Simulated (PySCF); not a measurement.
C$_{3}$H$_{7}$O (SMILES C[C-](C)O), charge -1, singlet, at a GFN2-xTB geometry (in this run its highest filled SCF level lies above zero, so its values depend strongly on the basis, on diffuse functions most of all). Base run: PySCF with M062X/STO-3G.

PySCF was given this input:
```python
from pyscf import gto, scf, dft

mol = gto.M(
    atom='''
O     0.07243737    1.40320982   -0.19733602
C    -0.00374291    0.03902709    0.51456769
H     0.67877388    1.90342080    0.35574421
C    -1.29548155   -0.57666788   -0.04347091
C     1.16825520   -0.77939168   -0.07495182
H    -1.32161314   -0.69032542   -1.14781489
H     1.15603930   -0.89633139   -1.17974156
H    -2.15685030    0.03773779    0.23654104
H     2.12944108   -0.31822607    0.18678398
H    -1.44057069   -1.57307732    0.39121968
H     1.16109647   -1.78668206    0.35908608
''',
    basis='sto-3g',
    charge=-1,
    verbose=4,
)

mf = dft.RKS(mol)
mf.xc = 'm062x'
mf.kernel()
```

Each row names what was changed in the base input (with any setting that the change needs).

```json
[
 {"change": "base", "ΔE vs base (kcal/mol)": "0.000", "<S^2>": "0.000", "SCF cycles": "9"},
 {"change": "charge = -1; multiplicity = 3; reference = restricted open-shell", "ΔE vs base (kcal/mol)": "…", "<S^2>": "2.000", "SCF cycles": "12"},
 {"change": "charge = 0; multiplicity = 2", "ΔE vs base (kcal/mol)": "-90.9", "<S^2>": "0.753", "SCF cycles": "12"},
 {"change": "charge = -1; multiplicity = 3", "ΔE vs base (kcal/mol)": "158.0", "<S^2>": "2.005", "SCF cycles": "13"},
 {"change": "reference = unrestricted", "ΔE vs base (kcal/mol)": "0.000", "<S^2>": "0.000", "SCF cycles": "9"},
 {"change": "charge = -1; multiplicity = 5", "ΔE vs base (kcal/mol)": "408.8", "<S^2>": "6.005", "SCF cycles": "18"},
 {"change": "charge = 0; multiplicity = 4", "ΔE vs base (kcal/mol)": "104.6", "<S^2>": "3.756", "SCF cycles": "15"},
 {"change": "charge = -2; multiplicity = 2", "ΔE vs base (kcal/mol)": "457.9", "<S^2>": "0.753", "SCF cycles": "14"},
 {"change": "charge = 1; multiplicity = 1", "ΔE vs base (kcal/mol)": "77.4", "<S^2>": "0.000", "SCF cycles": "12"}
]
```

**Question.** Complete the blank.

**Answer.** 
- charge = -1; multiplicity = 3; reference = restricted open-shell, ΔE vs base (kcal/mol): 159.0

Open shells are given as the SCF converged; they aren't shown to be the lowest states, and a large step between rows can be another state.

All states are at the same geometry, so the differences are vertical. Another spin state of an ion may lie lower. Anions depend strongly on diffuse functions, and one that lies above the neutral species isn't bound at this level. A row whose <S^2> is well above S(S+1) is a mixture of spin states.
